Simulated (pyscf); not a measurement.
Structures and frequencies: ωB97X-D3(BJ)/def2-SVP in PySCF.

For CH₄ (SMILES C) + H₃C–GaH–NH₂ (SMILES [CH3][GaH][NH2]) → H₃C–GaH–CH₃ (SMILES [CH3][GaH][CH3]) + NH₃ (SMILES N), a four-centre exchange (singlet surface; C–H, Ga–N broken, C–Ga, H–N formed), PBE/def2-TZVP gives ΔE‡ = 30.0 kcal/mol and ΔE = +16.6 kcal/mol (zero: the separated reactants). In which direction and how far do r²SCAN/def2-TZVP, PBE0-D3(BJ)/def2-TZVP, ωB97M-D3(BJ)/def2-TZVP move these?

r²SCAN: ΔE‡ = 30.1 kcal/mol, ΔE = +17.8 kcal/mol; PBE0-D3(BJ): ΔE‡ = 29.8 kcal/mol, ΔE = +16.3 kcal/mol; ωB97M-D3(BJ): ΔE‡ = 33.8 kcal/mol, ΔE = +16.6 kcal/mol. PBE's barrier matches one of them and lies within 3.8 kcal/mol of the others. Its reaction energy lies among theirs. On the product side the descent ends in an adduct with a Ga–N contact, 21.7 kcal/mol under the separated species and 37.6 kcal/mol under the saddle at ωB97X-D3(BJ)/def2-TZVP. What is counted as broken (Ga–N) persists as a longer contact in the product adduct; parting that adduct is a step of its own. One saddle was located; it need not be the lowest between these sides. Elements up to Kr have no core potential and no relativistic terms here.
